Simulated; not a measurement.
We consider hcp Be, described by HSE06 (plane waves, PAW).

An unreconstructed slab of the (11-20) face, at its r²SCAN geometry and not relaxed further under HSE06, has 20 atoms, two equal faces of 13.977 Å² each and an energy of -1853.3904 eV. A bulk cell of 4 atoms with the same orientation and in-plane k mesh has -371.4427 eV. Energies are extrapolated to zero smearing.

Run with plane-wave cutoff 500 eV, 8×6×1 k mesh (along the axes of the cell as run), Fermi–Dirac smearing 0.1 eV, scalar-relativistic PAW data made under PBE.

Worked out: γ = (E_slab − N E_bulk per atom)/2A = [-1853.3904 − 20 × (-371.4427/4)]/(2 × 13.977) = 0.1368 eV/Å². With 16.022 J/m² per eV/Å² this is 2.19 J/m², or 1.91 eV per surface cell and face.

Note: exact exchange on metals is sensitive to the k mesh and can open a false gap; the run warned that its exchange threshold was loose for the stress.

The program is a first-principles code.
